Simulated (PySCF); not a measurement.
Geometries of 2 isomers of C3H4O2, from PBE0-D3(BJ)/def2-SVP geometry optimisation, gas phase in PySCF 2.14.0. One conformer each, no zero-point energy, no frequencies.

Question: Which is lower in electronic energy at this level?
A.
```xyz
9
angstrom
O      2.344   -0.069    0.069
C      1.263    0.231   -0.357
C      0.028   -0.573   -0.141
C     -1.220    0.135    0.194
O     -0.997   -0.366   -1.091
H      1.087    1.163   -0.957
H      0.180   -1.601    0.212
H     -1.966   -0.392    0.803
H     -1.216    1.229    0.294
```
B.
```xyz
9
angstrom
C     -1.688    0.481    0.200
C     -0.531   -0.172    0.170
O      0.647    0.499    0.385
C      1.797   -0.195    0.333
O      1.898   -1.366    0.121
H     -1.726    1.556    0.391
H     -2.618   -0.061    0.031
H     -0.417   -1.242   -0.016
H      2.639    0.501    0.521
```

Answer: B. That is `C=COC=O`, 22.3 kcal/mol below the other.

| SMILES | atoms numbered as above | E (Eh) | relative (kcal/mol) | relative (kJ/mol) | dipole (D) |
| --- | --- | --- | --- | --- | --- |
| C=COC=O | [CH2:1]=[CH:2][O:3][CH:4]=[O:5] | -266.65309 | 0.0 | 0.0 | 1.47 |
| O=C[C@H]1CO1 | [O:1]=[CH:2][C@H:3]1[CH2:4][O:5]1 | -266.61749 | 22.3 | 93.5 | 2.41 |

As drawn, the lower has a C(=O)–O unit and a C=C bond outside aromatic rings, which the higher lacks; the higher has a three-membered ring, which the lower lacks.

Timing: of two timed runs behind this (PBE0-D3(BJ)/def2-SVP geometry optimisation; inputs of 9 atoms), the shorter took 13 s of wall time and the longer 24 s, on one thread (processor not recorded).
